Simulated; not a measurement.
Compare A (`C=NC(C)(O)F`) with its isomer B (`C=NC(F)OC`).

Gas-phase electronic energies from the program, PBE0-D4/def2-TZVP geometries. CCSD(T)/CBS is the MP2 limit (def2-TZVPP, def2-QZVPP) plus CCSD(T) − MP2 in def2-TZVPP, frozen cores. Functionals use def2-TZVPP. B3LYP here is the variant with VWN-RPA as its local correlation; programs differ in this. Each species was taken in one conformer, which may not be the lowest.

Which is lower in electronic energy at CCSD(T)/CBS, and by how much? (An estimate is asked.)

Computed: A, by 73.5 kJ/mol.

Give E(B) − E(A) in kJ/mol with CCSD(T)/def2-TZVPP, r2SCAN-D4, CCSD/def2-TZVPP, B2PLYP, PBE-D4, HF/def2-TZVPP, B3LYP. (An estimate is asked.)

The calculation gave: CCSD(T)/def2-TZVPP 70.3, r2SCAN-D4 71.5, CCSD/def2-TZVPP 69.1, B2PLYP 66.7, PBE-D4 67.6, HF/def2-TZVPP 58.3, B3LYP 62.2. None reverses the order clearly.

Largest T1 diagnostic: 0.012.

In def2-TZVPP, CCSD(T) changes the Hartree–Fock value by +12.0 kJ/mol (the triples alone add +1.3 kJ/mol) and MP2 changes it by +16.8 kJ/mol.

Wall-clock times of runs on species here (12 atoms): PBE-D4/def2-TZVPP single point (2 runs), 2.3 to 2.8 s each; CCSD(T)/def2-TZVPP single point (2 runs), 2.7 to 6.1 min each. They ran on 4 threads of Arm Neoverse V1 (where recorded). Some hosts were shared, and the program was a development build.
